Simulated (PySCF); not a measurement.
**Which functional comes closest?**

Molecule: `O(C=C)C=O`, C$_{3}$H$_{4}$O$_{2}$.

Structure with atom numbers: `[CH2:1]=[CH:2][O:3][CH:4]=[O:5]`. Hydrogens are named by the atom that carries them. Ha(C1) is cis to O3; Hb(C1) is trans to O3.

Geometry PBE0-D3(BJ)/def2-SVP throughout; GIAO in PySCF, gas phase, one conformer, non-relativistic; equivalent atoms averaged; basis pcSseg-2.

Reference values (measured; solution, not stated per compound (mostly CDCl3 or CCl4); Pretsch, Buehlmann, Badertscher, Structure Determination of Organic Compounds, 4th ed. (2009)): δ(H(C2)) = 7.33 ppm, δ(Hb(C1)) = 4.66 ppm, δ(Ha(C1)) = 4.96 ppm. Computed shifts are taken against TMS, calculated as an isolated molecule at each level.

How do the functionals HF, LDA, PBE, BLYP, BP86, OPBE, KT2, KT3, B97-D, B3LYP, PBE0, mPW1PW91, WP04, B97-2, BHandHLYP, CAM-B3LYP, wB97X-D, LC-wPBE perform against the reference? Times are CPU seconds on shared hosts with different chips, so compare them loosely.

Results:


```
functional                    kind  H(C2)  Hb(C1)  Ha(C1)  mean abs. error H  core-s
        HF            Hartree–Fock   7.88    4.79    5.21               0.31     8.8
       LDA                     LDA   8.24    4.91    5.26               0.49      19
       PBE                     GGA   8.17    4.76    5.13               0.37      24
      BLYP                     GGA   8.16    4.69    5.10               0.33      24
      BP86                     GGA   8.16    4.75    5.12               0.36      24
      OPBE                     GGA   8.11    4.77    5.09               0.34      25
       KT2                     GGA   8.11    4.57    4.98               0.30      24
       KT3                     GGA   8.05    4.55    4.95               0.28      24
     B97-D                     GGA   8.11    4.68    5.06               0.30      24
     B3LYP           global hybrid   8.07    4.75    5.14               0.34      17
      PBE0           global hybrid   8.06    4.82    5.18               0.37      17
  mPW1PW91           global hybrid   8.05    4.81    5.17               0.36      17
      WP04           global hybrid   7.78    4.65    4.98               0.16      26
     B97-2           global hybrid   8.01    4.75    5.12               0.31      22
 BHandHLYP           global hybrid   7.96    4.79    5.19               0.33      21
 CAM-B3LYP  range-separated hybrid   8.08    4.82    5.23               0.39      25
   wB97X-D  range-separated hybrid   8.02    4.83    5.20               0.37      29
   LC-wPBE  range-separated hybrid   8.04    4.95    5.31               0.45      36
```

For 1H the closest is WP04 (0.16 ppm) and the furthest LDA (0.49 ppm). One molecule is a small sample, and vibrational and solvent effects are absent from the calculation.
